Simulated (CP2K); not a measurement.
# PBE/def2-SVP run of C3H9N (propylamine)

Aim: the energy change on altering one bond length of C3H9N (propylamine) at PBE/def2-SVP, from 2 runs. 

Program for the calculation: CP2K 2026.2.

## Step 1: The structure to begin with

C3H9N: 13 atoms, total charge 0, spin state singlet. SMILES: `CCCN`. The coordinates come from a PBE0-D4/def2-TZVP relaxation. This is one conformer, not always the lowest.

Bond lengths: C1–C2 1.519 Å, C2–C3 1.526 Å, C3–N4 1.453 Å, C1–H5 1.092 Å, C1–H6 1.094 Å, C1–H7 1.093 Å, C2–H8 1.097 Å, C2–H9 1.096 Å, C3–H10 1.096 Å, C3–H11 1.095 Å, N4–H12 1.013 Å, N4–H13 1.012 Å. Some angles: C1–C2–C3 113.6°, C2–C3–N4 116.6°, C1–C2–H8 109.8°, C1–C2–H9 109.6°, C3–C2–H8 108.9°, C3–C2–H9 108.5°, C2–C1–H5 111.5°, C2–C1–H6 111.0°, C2–C1–H7 111.6°, C2–C3–H10 109.2°.

## Step 2: A single-point energy at PBE/def2-SVP

Input file molecule.inp:

```
&GLOBAL
 PROJECT_NAME molecule
 RUN_TYPE ENERGY
 PRINT_LEVEL MEDIUM
&END GLOBAL

&FORCE_EVAL
 METHOD QS
 &DFT
  BASIS_SET_FILE_NAME ./def2_svp.basis
  POTENTIAL_FILE_NAME POTENTIAL
  CHARGE 0
  MULTIPLICITY 1
  &QS
   METHOD GAPW
   EPS_DEFAULT 1.0E-10
  &END QS
  &MGRID
   CUTOFF 280
   REL_CUTOFF 50
   NGRIDS 4
  &END MGRID
  &POISSON
   PERIODIC NONE
   POISSON_SOLVER MULTIPOLE
  &END POISSON
  &SCF
   SCF_GUESS ATOMIC
   EPS_SCF 1.0E-07
   MAX_SCF 80
   ADDED_MOS 5
   &DIAGONALIZATION
    ALGORITHM STANDARD
   &END DIAGONALIZATION
   &MIXING
    METHOD DIRECT_P_MIXING
    ALPHA 0.4
   &END MIXING
  &END SCF
  &XC
   &XC_FUNCTIONAL
    &GGA_X_PBE
    &END GGA_X_PBE
    &GGA_C_PBE
    &END GGA_C_PBE
   &END XC_FUNCTIONAL
  &END XC
  &PRINT
   &MOMENTS
    PERIODIC F
    REFERENCE COM
    MAX_MOMENT 1
   &END MOMENTS
   &MO ON
    ENERGIES T
    OCCUPATION_NUMBERS T
    NDIGITS 6
    &EACH
     QS_SCF 0
    &END EACH
    ADD_LAST NUMERIC
   &END MO
   &LOWDIN ON
   &END LOWDIN
   &HIRSHFELD OFF
   &END HIRSHFELD
   &MO_MOLDEN ON
    NDIGITS 8
   &END MO_MOLDEN
  &END PRINT
 &END DFT
 &SUBSYS
  &CELL
   ABC [angstrom] 11.2 10.2 10.3
   PERIODIC NONE
  &END CELL
  &COORD
   C     -1.377900     0.221800     0.509700
   C     -0.298300    -0.788700     0.163000
   C      1.099100    -0.182300     0.067600
   N      1.304000     0.822500    -0.961500
   H     -2.359000    -0.251500     0.588100
   H     -1.167200     0.709300     1.466500
   H     -1.456900     1.003200    -0.251000
   H     -0.539700    -1.277600    -0.788900
   H     -0.282600    -1.582700     0.918600
   H      1.361700     0.270300     1.030600
   H      1.826800    -0.983100    -0.098000
   H      1.066200     0.451400    -1.873800
   H      0.709100     1.626300    -0.805800
  &END COORD
  &TOPOLOGY
   &CENTER_COORDINATES
   &END CENTER_COORDINATES
  &END TOPOLOGY
  &KIND C
   BASIS_SET def2-SVP
   POTENTIAL ALL
   LEBEDEV_GRID 194
   RADIAL_GRID 100
  &END KIND
  &KIND N
   BASIS_SET def2-SVP
   POTENTIAL ALL
   LEBEDEV_GRID 194
   RADIAL_GRID 100
  &END KIND
  &KIND H
   BASIS_SET def2-SVP
   POTENTIAL ALL
   LEBEDEV_GRID 194
   RADIAL_GRID 100
  &END KIND
 &END SUBSYS
&END FORCE_EVAL
```

Command:

```bash
OMP_NUM_THREADS=1 cp2k.psmp -i molecule.inp > molecule.out 2>&1
```

Output:

```text
CP2K| version string:                                       CP2K version 2026.2
[...]
 GLOBAL| Method name                                                        CP2K
[...]
 GLOBAL| Run type                                                         ENERGY
[...]
 DFT| Spin restricted Kohn-Sham (RKS) calculation                            RKS
 DFT| Multiplicity                                                             1
[...]
 DFT| Charge                                                                   0
[...]
 FUNCTIONAL| GGA_X_PBE:
[...]
 FUNCTIONAL| GGA_C_PBE:
[...]
 QS| Method:                                                                GAPW
[...]
 QS| Density cutoff [a.u.]:                                                140.0
[...]
 QS| Relative density cutoff [a.u.]:                                        25.0
[...]
                             - Atoms:                                         13
[...]
                             - Spherical basis functions:                    101
[...]
 Number of electrons:                                                         34
[...]
     1 P_Mix/Diag. 0.40E+00    1.2     0.54755491      -174.6445862287 -1.75E+02
[...]
    14 DIIS/Diag.  0.17E-06    1.1     0.00000008      -174.1098207060 -5.97E-13
  *** SCF run converged in    14 steps ***
[...]
  Overlap energy of the core charge distribution:               0.00000597209787
  Self energy of the core charge distribution:               -147.83208223016274
  Core Hamiltonian energy:                                    -24.47943074717448
  Hartree energy:                                              57.05621454692263
  Exchange-correlation energy:                                -11.92644388304067
[...]
                     Mulliken Population Analysis
 #  Atom  Element  Kind  Atomic population                           Net charge
       1     C        1          6.035641                             -0.035641
       2     C        1          6.050054                             -0.050054
       3     C        1          5.953396                              0.046604
       4     N        2          7.211715                             -0.211715
       5     H        3          0.974876                              0.025124
       6     H        3          0.981475                              0.018525
       7     H        3          0.996651                              0.003349
       8     H        3          0.994537                              0.005463
       9     H        3          0.993358                              0.006642
      10     H        3          0.991827                              0.008173
      11     H        3          0.988768                              0.011232
      12     H        3          0.914305                              0.085695
[...]
  Dipole moment [Debye]
    X= -0.1162603E+01 Y= -0.2578348E+00 Z= -0.1641448E+00  Total=      1.2021098
 ENERGY| Total FORCE_EVAL ( QS ) energy [hartree]           -174.109820706008918
[...]
```

It took 18 s on 1 thread of Arm Neoverse V1, shared host; peak memory 0.66 GiB.

## Step 3: The distorted shape

Input file molecule.inp:

```
&GLOBAL
  PROJECT molecule
  RUN_TYPE ENERGY
  PRINT_LEVEL MEDIUM
&END GLOBAL

&FORCE_EVAL
  METHOD QS
  &DFT
    BASIS_SET_FILE_NAME ./def2_svp.basis
    POTENTIAL_FILE_NAME POTENTIAL
    &QS
      METHOD GAPW
      EPS_DEFAULT 1.0E-10
    &END QS
    &MGRID
      CUTOFF 280
      REL_CUTOFF 50
      NGRIDS 4
    &END MGRID
    &POISSON
      PERIODIC NONE
      POISSON_SOLVER MULTIPOLE
    &END POISSON
    &SCF
      SCF_GUESS ATOMIC
      EPS_SCF 1.0E-07
      MAX_SCF 80
      ADDED_MOS 5
      &DIAGONALIZATION
        ALGORITHM STANDARD
      &END DIAGONALIZATION
      &MIXING
        METHOD PULAY_MIXING
        ALPHA 0.2
        NBUFFER 4
      &END MIXING
    &END SCF
    &XC
      &XC_FUNCTIONAL
        &GGA_X_PBE
        &END GGA_X_PBE
        &GGA_C_PBE
        &END GGA_C_PBE
      &END XC_FUNCTIONAL
    &END XC
    &PRINT
      &MOMENTS
        PERIODIC F
        REFERENCE COM
        MAX_MOMENT 1
      &END MOMENTS
      &MO ON
        ENERGIES T
        OCCUPATION_NUMBERS T
        NDIGITS 6
        &EACH
          QS_SCF 0
        &END EACH
        ADD_LAST NUMERIC
      &END MO
      &LOWDIN ON
      &END LOWDIN
      &HIRSHFELD OFF
      &END HIRSHFELD
      &MO_MOLDEN ON
        NDIGITS 8
      &END MO_MOLDEN
    &END PRINT
  &END DFT
  &SUBSYS
    &CELL
      ABC 11.2 10.6 10.3
      PERIODIC NONE
    &END CELL
    &COORD
      C     -1.080434    -0.180121     0.431846
      C     -0.000834    -1.190621     0.085146
      C      1.396566    -0.584221    -0.010254
      N      1.601466     0.420579    -1.039354
      H     -2.061534    -0.653421     0.510246
      H     -0.869734     0.307379     1.388646
      H     -1.159434     0.601279    -0.328854
      H     -0.242234    -1.679521    -0.866754
      H      0.014866    -1.984621     0.840746
      H      1.659166    -0.131621     0.952746
      H      2.124266    -1.385021    -0.175854
      H      1.363666     0.049479    -1.951654
      H      0.709100     1.626300    -0.805800
    &END COORD
    &TOPOLOGY
      &CENTER_COORDINATES
      &END CENTER_COORDINATES
    &END TOPOLOGY
    &KIND C
      BASIS_SET def2-SVP
      POTENTIAL ALL
      LEBEDEV_GRID 194
      RADIAL_GRID 100
    &END KIND
    &KIND N
      BASIS_SET def2-SVP
      POTENTIAL ALL
      LEBEDEV_GRID 194
      RADIAL_GRID 100
    &END KIND
    &KIND H
      BASIS_SET def2-SVP
      POTENTIAL ALL
      LEBEDEV_GRID 194
      RADIAL_GRID 100
    &END KIND
  &END SUBSYS
&END FORCE_EVAL
```

Command:

```bash
OMP_NUM_THREADS=1 cp2k.psmp -i molecule.inp -o molecule.out
```

Output (excerpt; [...] marks lines left out):

```text
CP2K| version string:                                       CP2K version 2026.2
[...]
 GLOBAL| Method name                                                        CP2K
[...]
 GLOBAL| Run type                                                         ENERGY
[...]
 DFT| Spin restricted Kohn-Sham (RKS) calculation                            RKS
 DFT| Multiplicity                                                             1
[...]
 DFT| Charge                                                                   0
[...]
 FUNCTIONAL| GGA_X_PBE:
[...]
 FUNCTIONAL| GGA_C_PBE:
[...]
 QS| Method:                                                                GAPW
[...]
 QS| Density cutoff [a.u.]:                                                140.0
[...]
 QS| Relative density cutoff [a.u.]:                                        25.0
[...]
                             - Atoms:                                         13
[...]
                             - Spherical basis functions:                    101
[...]
 Number of electrons:                                                         34
[...]
     1 NoMix/Diag. 0.20E+00    1.1     0.54265607      -174.4795020206 -1.74E+02
[...]
    33 Pulay/Diag. 0.20E+00    1.3     0.00000010      -174.0363328063 -4.56E-07
  *** SCF run converged in    33 steps ***
[...]
  Overlap energy of the core charge distribution:               0.00000577638254
  Self energy of the core charge distribution:               -147.83208223016274
  Core Hamiltonian energy:                                    -24.83309417073869
  Hartree energy:                                              57.37743645701100
  Exchange-correlation energy:                                -11.79487861713426
[...]
                     Mulliken Population Analysis
 #  Atom  Element  Kind  Atomic population                           Net charge
       1     C        1          6.031633                             -0.031633
       2     C        1          6.044075                             -0.044075
       3     C        1          5.934728                              0.065272
       4     N        2          7.294373                             -0.294373
       5     H        3          0.975070                              0.024930
[...]
  Dipole moment [Debye]
    X= -0.1052022E+01 Y= -0.6517838E+00 Z= -0.7062063E-01  Total=      1.2395805
 ENERGY| Total FORCE_EVAL ( QS ) energy [hartree]           -174.036332806324111
[...]
```

Run time: 42 s. Hardware: 1 thread of Arm Neoverse V1, shared host; peak memory 0.88 GiB.

## Step 4: Results

Level: PBE/def2-SVP.

| quantity | value |
| --- | --- |
| first shape: total energy | -174.10982 Eh |
| first shape: dipole moment | 1.20 D |
| first shape: HOMO energy | -4.95 eV |
| first shape: LUMO energy | 0.83 eV |
| first shape: HOMO–LUMO gap | 5.78 eV |
| distorted shape: total energy | -174.03633 Eh |
| distorted shape: dipole moment | 1.24 D |
| distorted shape: HOMO energy | -5.00 eV |
| distorted shape: LUMO energy | -1.56 eV |
| distorted shape: HOMO–LUMO gap | 3.44 eV |
| energy change with the N4–H13 bond stretched from 1.012 to 1.518 Å | 2.000 eV |

What this shows: One bond (distorted shape) is far stretched, which a spin-restricted single reference describes badly; a broken-symmetry solution may lie lower. With the N4–H13 bond stretched from 1.012 to 1.518 Å the energy rises by 2.00 eV (193 kJ/mol). The first shape isn't relaxed at this level, so the change isn't measured from a minimum. 
